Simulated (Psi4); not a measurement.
# AlNH2F (SMILES [NH2][Al][F]) at UHF/2ZaPa-NR (sweep point 1)

Aim: the vertical ionisation energy of AlNH2F at UHF/2ZaPa-NR (sweep point 1), from 2 runs. 

Program for the calculation: Psi4 1.11.

### Step 1. The structure to begin with

The species is AlNH2F (5 atoms), meant as a doublet with charge 0. As SMILES, `[NH2][Al][F]`. The shape is that of a PBE0-D4/def2-TZVP optimisation. This is one conformer, not always the lowest.

Bond lengths: N1–Al2 1.765 Å, Al2–F3 1.658 Å, N1–H4 1.007 Å, N1–H5 1.009 Å. Angles: N1–Al2–F3 117.4°, Al2–N1–H4 124.8°, Al2–N1–H5 124.2°, H4–N1–H5 111.0°.

### Step 2. The energy at UHF/2ZaPa-NR (sweep point 1)

Contents of alfh2n.inp:

```
memory 1600 MB

molecule {
  0 2
  N     -0.384700     0.499000    -0.263800
  Al     0.632000    -0.282800     0.949500
  F      1.228700    -1.786800     0.590000
  H     -0.804300     1.408300    -0.162700
  H     -0.621700     0.088600    -1.154400
  symmetry c1
}

set basis 2ZaPa-NR
set reference uhf
set puream true
set scf_type pk
set maxiter 150

e_tot, wfn = energy("hf", return_wfn=True)
```

Started as:

```sh
$ psi4 alfh2n.inp alfh2n.out -n 1
```

alfh2n.out:

```text
[...]
  Running in c1 symmetry.
[...]
  Nuclear repulsion =   91.986394529846010
[...]
  Multiplicity = 2
[...]
  Nalpha       = 16
  Nbeta        = 15
[...]
    Number of basis functions: 75
[...]
   @UHF iter   1:  -396.91518514185691   -9.66554e-01   8.77089e-03 ADIIS/DIIS
[...]
   @UHF iter   9:  -397.10903714496561   -3.72937e-08   6.10680e-07 DIIS
[...]
   @S^2 Observed:                7.522039525E-01
[...]
    Orbital Energies [Eh]
    ---------------------
    Alpha Occupied:
       1A    -58.502032     2A    -26.239840     3A    -15.539825
       4A     -4.917941     5A     -3.231863     6A     -3.228714
       7A     -3.227911     8A     -1.533498     9A     -1.121889
      10A     -0.677913    11A     -0.654064    12A     -0.619023
      13A     -0.612784    14A     -0.587756    15A     -0.410509
      16A     -0.332609
    Alpha Virtual:
      17A      0.029782    18A      0.035000    19A      0.040389
      20A      0.051082    21A      0.078397    22A      0.082174
      23A      0.088735    24A      0.138928    25A      0.189344
[...]
  @UHF Final Energy:  -397.10903714496561
   => Energetics <=
    Nuclear Repulsion Energy =             91.9863945298460095
    One-Electron Energy =                -735.7481634057096471
    Two-Electron Energy =                 246.6527317308979832
    Total Energy =                       -397.1090371449656118
  UHF NO Occupations:
  HONO-2 :   14  A 1.9995592
  HONO-1 :   15  A 1.9994628
[...]
 Multipole Moments:
 ------------------------------------------------------------------------------------
     Multipole            Electronic (a.u.)      Nuclear  (a.u.)        Total (a.u.)
 ------------------------------------------------------------------------------------
 L = 1.  Multiply by 2.5417464519 to convert [e a0] to [Debye]
 Dipole X            :          2.6397059           -3.0816253           -0.4419194
 Dipole Y            :         -2.4896257            3.3503810            0.8607553
 Dipole Z            :          2.6786030           -2.6717854            0.0068176
 Magnitude           :                                                    0.9675944
[...]
```

Wall time 3.6 s (1 thread of AMD EPYC 7R43 (Zen 3), shared host); peak memory 0.26 GiB.

### Step 3. The singlet cation, same level

Contents of alfh2n.in:

```
memory 1.6 GB

molecule molecule1 {
  1 1
  N     -0.384700     0.499000    -0.263800
  Al     0.632000    -0.282800     0.949500
  F      1.228700    -1.786800     0.590000
  H     -0.804300     1.408300    -0.162700
  H     -0.621700     0.088600    -1.154400
  symmetry c1
}

set globals {
  puream   true
  scf_type pk
}

e, wfn = energy('hf/2ZaPa-NR', return_wfn=True)
print_variables()
```

Started as:

```sh
$ psi4 alfh2n.in alfh2n.out -n 1
```

alfh2n.out:

```text
[...]
  Running in c1 symmetry.
[...]
  Nuclear repulsion =   91.986394529846010
[...]
  Multiplicity = 1
[...]
  Nalpha       = 15
  Nbeta        = 15
[...]
    Number of basis functions: 75
[...]
   @RHF iter   1:  -396.61657857003416   -6.67947e-01   8.40745e-03 ADIIS/DIIS
[...]
   @RHF iter   8:  -396.79589712976235   -8.79595e-08   7.72047e-07 DIIS
[...]
    Orbital Energies [Eh]
    ---------------------
    Doubly Occupied:
       1A    -58.849083     2A    -26.481925     3A    -15.772223
       4A     -5.251501     5A     -3.566237     6A     -3.566185
       7A     -3.563383     8A     -1.764407     9A     -1.338737
      10A     -0.899745    11A     -0.869247    12A     -0.844829
      13A     -0.841450    14A     -0.803925    15A     -0.633463
[...]
  @RHF Final Energy:  -396.79589712976235
   => Energetics <=
    Nuclear Repulsion Energy =             91.9863945298460095
    One-Electron Energy =                -727.4718694793398299
    Two-Electron Energy =                 238.6895778197314257
    Total Energy =                       -396.7958971297623521
[...]
 Multipole Moments:
 ------------------------------------------------------------------------------------
     Multipole            Electronic (a.u.)      Nuclear  (a.u.)        Total (a.u.)
 ------------------------------------------------------------------------------------
 L = 1.  Multiply by 2.5417464519 to convert [e a0] to [Debye]
 Dipole X            :          2.8540409           -3.0816253           -0.2275844
 Dipole Y            :         -1.4236835            3.3503810            1.9266975
 Dipole Z            :          4.1963142           -2.6717854            1.5245288
 Magnitude           :                                                    2.4674169
[...]
```

Wall time 4.2 s (1 thread of AMD EPYC 7R43 (Zen 3), shared host); peak memory 0.26 GiB.

### Step 4. Outcome

Level: UHF/2ZaPa-NR (sweep point 1).

| quantity | value |
| --- | --- |
| doublet AlNH2F: total energy | -397.10904 Eh |
| doublet AlNH2F: dipole moment | 2.46 D |
| doublet AlNH2F: HOMO energy (highest over α and β) | -9.05 eV |
| doublet AlNH2F: LUMO energy (lowest over α and β) | 0.23 eV |
| doublet AlNH2F: ⟨S²⟩ | 0.752 |
| singlet cation: total energy | -396.79590 Eh |
| singlet cation: HOMO energy | -17.24 eV |
| singlet cation: LUMO energy | -7.97 eV |
| singlet cation: HOMO–LUMO gap | 9.26 eV |
| vertical ionisation energy (to the singlet cation) | 8.521 eV |

**Reading.** The vertical ionisation energy comes to 8.52 eV (196 kcal/mol). Only the singlet of the ionised species was computed; a triplet could lie lower.
